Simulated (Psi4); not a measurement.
**B3LYP/6-31G(d) (spherical functions) run of H2Na2 ((NaH)2 ring)**

Aim: the vertical singlet–triplet gap of H2Na2 ((NaH)2 ring) at B3LYP/6-31G* (spherical functions), from 2 runs. Input form: a Python script.

The results are computed with Psi4 1.11.

**1. The molecule**

H2Na2: 4 atoms, total charge 0, spin state singlet. The shape comes from GFN2-xTB, which is rough for such elements, and wasn't checked as a minimum.

Bond lengths: Na1–H2 1.904 Å, H2–Na3 1.920 Å, Na1–H4 1.908 Å, Na3–H4 1.900 Å. Angles: Na1–H2–Na3 88.8°, Na1–H4–Na3 89.3°, H2–Na1–H4 91.1°, H2–Na3–H4 90.8°.

**2. Energy and gradient at B3LYP/6-31G(d) (spherical functions)**

Contents of job.py:

```python
import psi4

psi4.set_memory(1600000000)
psi4.set_num_threads(1)
psi4.set_output_file('run.log', False)

mol = psi4.geometry("""
0 1
Na     1.038550     0.596610    -0.593610
H     -0.598950     1.214560     0.157280
Na    -1.036820    -0.602620     0.597030
H      0.597210    -1.208550    -0.160710
symmetry c1
no_reorient
no_com
""")

psi4.set_options(dict(puream=True, e_convergence=1e-09, d_convergence=1e-08, scf_type='pk', dft_radial_points=99, dft_spherical_points=590))

E, wfn = psi4.gradient("b3lyp/6-31G*", molecule=mol, return_wfn=True)
psi4.oeprop(wfn, "MAYER_INDICES", "MULLIKEN_CHARGES", "LOWDIN_CHARGES", title="B3LYP")
print('gradient / Eh bohr^-1')
print(E.np.round(6))
print(f'energy = {wfn.energy():.10f} Eh')
```

On the command line:

```console
python job.py
```

run.log:

```text
[ 0.00998575 -0.01843197 -0.00288705]
 [ 0.01245159  0.00588559 -0.00696917]
 [-0.01005148  0.0194505   0.00276214]]

    h
    h
    h

    -----------------------------------------------------------------------

    Memory:     1.5 GiB
    Threads:    1
                ecpint, einsums, f̶o̶r̶t̶e̶, gauxc, gcp, g̶d̶m̶a̶, geometric, g̶p̶u̶_̶d̶f̶c̶c̶,
                i̶n̶t̶e̶g̶r̶a̶t̶o̶r̶x̶x̶, i̶p̶i̶, libefp, m̶d̶i̶, m̶p̶2̶d̶, m̶r̶c̶c̶, ooo,
                o̶p̶e̶n̶f̶e̶r̶m̶i̶o̶n̶p̶s̶i̶4̶, pcmsolver, p̶s̶i̶4̶f̶o̶c̶k̶c̶i̶, p̶s̶i̶x̶a̶s̶,
                p̶y̶e̶i̶n̶s̶u̶m̶s̶, r̶e̶s̶p̶, s̶i̶m̶i̶n̶t̶, s̶n̶s̶m̶p̶2̶,
                v̶2̶r̶d̶m̶_̶c̶a̶s̶s̶c̶f̶

gradient() will perform analytic gradient computation.

   => Loading Basis Set <=

    Name: 6-31G*
    Role: ORBITAL
    Keyword: BASIS

         ---------------------------------------------------------
                                   SCF
                              RKS Reference
                        1 Threads,   1525 MiB Core
         ---------------------------------------------------------

  ==> Geometry <==

    Molecular point group: c1
    Full point group: C1

    Geometry (in Angstrom), charge = 0, multiplicity = 1:

       Center              X                  Y                   Z               Mass
[... 89 lines left out ...]
    Weights Tolerance      =       1.00E-15
[... 50 lines left out ...]
   @RKS iter   1:  -325.67587084632254   -2.27841e-01   6.33945e-03 DIIS/ADIIS
[... 2 lines left out ...]
   @RKS iter   4:  -325.75097537463023   -2.59021e-04   8.67620e-06 DIIS
[... 2 lines left out ...]
   @RKS iter   7:  -325.75097553182621   -8.87894e-11   6.54410e-08 DIIS
[... 27 lines left out ...]
    Final Occupation by Irrep:
[... 10 lines left out ...]
    One-Electron Energy =                -530.3139210590939001
[... 2 lines left out ...]
    Empirical Dispersion Energy =           0.0000000000000000
[... 16 lines left out ...]
 Dipole X            :         -0.0292160            0.0326734            0.0034574
[... 97 lines left out ...]
    Weights Tolerance      =       1.00E-15
[... 9 lines left out ...]
	total time  =          2 seconds =       0.03 minutes

Properties will be evaluated at   0.000000,   0.000000,   0.000000 [a0]

Properties computed using the B3LYP density matrix

  Mulliken Charges: (a.u.)
   Center  Symbol    Alpha    Beta     Spin     Total
       1    NA     5.36620  5.36620  0.00000  0.26759
       2     H     0.63451  0.63451  0.00000 -0.26903
       3    NA     5.36489  5.36489  0.00000  0.27023
       4     H     0.63440  0.63440  0.00000 -0.26879

   Total alpha = 12.00000, Total beta = 12.00000, Total charge =  0.00000

  Lowdin Charges: (a.u.)
   Center  Symbol    Alpha    Beta     Spin     Total
       1    NA     5.50052  5.50052  0.00000 -0.00104
       2     H     0.50048  0.50048  0.00000 -0.00095
       3    NA     5.49908  5.49908  0.00000  0.00184
       4     H     0.49993  0.49993  0.00000  0.00015

  Total alpha = 12.00000, Total beta = 12.00000, Total charge =  0.00000

  Mayer Bond Indices:

  Irrep: 1 Size: 4 x 4

                 1                   2                   3                   4

    1     0.00000000000000     0.46075983326892     0.28326611022839     0.45087383740172
    2     0.46075983326892     0.00000000000000     0.44922110450143     0.00913245627440
    3     0.28326611022839     0.44922110450143     0.00000000000000     0.45914480020550
    4     0.45087383740172     0.00913245627440     0.45914480020550     0.00000000000000

  Atomic Valences:

 #  #
 Irrep: 1
      1:    1.194899780899021
      2:    0.919113394044747
      3:    1.191632014935315
      4:    0.919151093881611
```

Standard output:

```text
gradient / Eh bohr^-1
[[-0.012386 -0.006904  0.007094]
 [ 0.009986 -0.018432 -0.002887]
 [ 0.012452  0.005886 -0.006969]
 [-0.010051  0.01945   0.002762]]
energy = -325.7509755318 Eh
```

Wall time 5.4 s (1 thread of Intel Xeon 6975P-C (Granite Rapids), shared host); peak memory 0.46 GiB.

**3. The triplet**

Contents of calc.py:

```python
import psi4

psi4.set_memory(1600000000)
psi4.set_num_threads(1)
psi4.core.set_output_file('psi4.out', False)

mol = psi4.geometry("""
0 3
Na     1.96257507     1.12742950    -1.12176032
H     -1.13185146     2.29518576     0.29721612
Na    -1.95930584    -1.13878676     1.12822319
H      1.12856334    -2.28382851    -0.30369789
units bohr
symmetry c1
no_reorient
no_com
""")

psi4.set_options({
    'basis': '6-31G*',
    'reference': 'uks',
    'puream': True,
    'e_convergence': 1e-09,
    'd_convergence': 1e-08,
    'scf_type': 'pk',
    'dft_radial_points': 99,
    'dft_spherical_points': 590,
    'maxiter': 200,
})

e_tot, wfn = psi4.gradient("b3lyp", return_wfn=True)
psi4.oeprop(wfn, "LOWDIN_CHARGES", "MAYER_INDICES", "MULLIKEN_CHARGES", title="B3LYP")
print('gradient / Eh bohr^-1')
print(e_tot.np.round(6))
print(f'energy = {wfn.energy():.10f} Eh')
for k, v in sorted(psi4.core.scalar_variables().items()):
    print(f'{k:45s} {v:18.10f}')
```

On the command line:

```console
python calc.py
```

psi4.out (excerpt; [...] marks lines left out):

```text
[...]
  Running in c1 symmetry.
[...]
  Nuclear repulsion =   36.320449098042225
[...]
   @UKS iter   3:  -325.63418715052904   -9.23927e-04   3.59089e-04 ADIIS/DIIS
[...]
   @UKS iter   9:  -325.63454799765736   -7.67500e-10   2.22910e-07 DIIS
[...]
   @S^2 Observed:                2.017335621E+00
[...]
```

On the terminal:

```text
gradient / Eh bohr^-1
[[-0.031915 -0.017935  0.018213]
 [ 0.005673 -0.009653 -0.001691]
 [ 0.031903  0.017236 -0.018196]
 [-0.005661  0.010352  0.001674]]
energy = -325.6345479978 Eh
CURRENT ENERGY                                   -325.6345479978
CURRENT REFERENCE ENERGY                         -325.6345479978
DD SOLVATION ENERGY                                 0.0000000000
DFT FUNCTIONAL TOTAL ENERGY                      -325.6345479978
DFT TOTAL ENERGY                                 -325.6345479978
DFT VV10 ENERGY                                     0.0000000000
DFT XC ENERGY                                     -23.8663487163
GRID ELECTRONS ALPHA                               13.0000011939
GRID ELECTRONS BETA                                10.9999998434
GRID ELECTRONS TOTAL                               24.0000010372
NUCLEAR REPULSION ENERGY                           36.3204490980
ONE-ELECTRON ENERGY                              -528.9373926769
PCM POLARIZATION ENERGY                             0.0000000000
PE ENERGY                                           0.0000000000
SCF ITERATION ENERGY                             -325.6345479978
SCF ITERATIONS                                     11.0000000000
SCF TOTAL ENERGY                                 -325.6345479978
TWO-ELECTRON ENERGY                               190.8487442974
XC GRID RADIAL POINTS                              99.0000000000
XC GRID SPHERICAL POINTS                          590.0000000000
XC GRID TOTAL POINTS                           220577.0000000000
```

Run time: 8.7 s. Hardware: 1 thread of Intel Xeon 6975P-C (Granite Rapids), shared host; peak memory 0.47 GiB.

**4. What came out**

At B3LYP/6-31G* (spherical functions):

| quantity | value |
| --- | --- |
| singlet: total energy | -325.75098 Eh |
| singlet: dipole moment | 0.04 D |
| singlet: HOMO energy | -4.73 eV |
| singlet: LUMO energy | -0.90 eV |
| singlet: HOMO–LUMO gap | 3.83 eV |
| singlet: largest force on an atom | 1.135 eV/Å |
| triplet: total energy | -325.63455 Eh |
| triplet: dipole moment | 0.03 D |
| triplet: HOMO energy (highest over α and β) | -2.53 eV |
| triplet: ⟨S²⟩ | 2.017 |
| triplet: largest force on an atom | 2.103 eV/Å |
| vertical energy of the triplet above the singlet | 3.168 eV |

**Reading.** At this shape the triplet lies 3.17 eV (306 kJ/mol) above the singlet. The largest force (singlet) is 1.13 eV/Å: the shape isn't a stationary point for this species at this level. Mulliken charges (singlet) run from -0.27 on H2 to +0.27 on Na3; they depend strongly on the basis.
